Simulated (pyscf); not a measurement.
Single points on ωB97X-D3(BJ)/def2-SVP structures (PySCF, gas phase).

Question: Estimate the classical barrier height and the reaction energy of Cl–SiH(Cl)–Cl (SMILES Cl[SiH](Cl)Cl) + SiH₂ (SMILES [SiH2]) [singlet] -> Cl–SiH₂–Cl (SMILES Cl[SiH2]Cl) + :HSi–Cl (SMILES [SiH]Cl) [singlet] at ωB97M-D3(BJ)/def2-TZVP. The step runs on the singlet surface, breaks Cl–Si, Cl–Si and forms Cl–Si, Cl–Si; take the separated reactants as zero.

Answer: ΔE‡ = 193.9 kJ/mol, ΔE = -39.1 kJ/mol. Zero-point energy shifts the barrier by +7.0 kJ/mol. It is a concerted two-bond exchange, with an imaginary mode of 423i cm⁻¹. On the reactant side the descent ends in a bound adduct (not fully relaxed), 41.3 kJ/mol under the separated species and 228.6 kJ/mol under the saddle at ωB97X-D3(BJ)/def2-TZVP. On the product side the descent ends in a bound adduct, 34.6 kJ/mol under the separated species and 259.2 kJ/mol under the saddle at ωB97X-D3(BJ)/def2-TZVP. The same reactants have a lower exit, to Cl–SiH₂–SiH(Cl)–Cl (barrier -8.5 kJ/mol at ωB97M-D3(BJ)/def2-TZVP, against +193.9 kJ/mol here). This is the saddle that the search found; another between the same sides may lie lower. One closed-shell reference is unstable to symmetry breaking; treat the single-reference values with care.
